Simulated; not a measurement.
in.yaml

```yaml
crystal:
  periodic: [false, false, false]
  atoms:
    - {symbol: O, position_ang: [-0.926673, -0.231644, 0.000000]}
    - {symbol: H, position_ang: [-1.175982, 0.694932, 0.000000]}
    - {symbol: H, position_ang: [-0.034673, -0.231644, 0.000000]}
    - {symbol: Si, position_ang: [2.137327, -0.231644, 0.000000]}
basis:
  gaussian: {orbitals: "6-31++G**"}
magnetization: {spin_polarized: false, initial_magnetization: 2}
hamiltonian: {xc: pbe0}
correlation: {active_space: {window: {electrons: 4, orbitals: 4}}}
```

```sh
$ dft run in.yaml --threads 1 --pin off --events-out ev --progress --plain --max-ram 2393MiB
```

Question: How does this run end?

Answer: Refused. The input was made wrong on purpose (active space on a functional), so the run isn't a sound calculation of what was asked.
```
Error: invalid value for `correlation.active_space`: it starts from restricted Hartree–Fock orbitals; set hamiltonian.xc: hf without magnetization.spin_polarized
```

Run time: the run behind this (4 atoms in its input) lasted 0.03 s of wall time on one thread of Arm Neoverse V1. The host was shared, and the program was a development build.
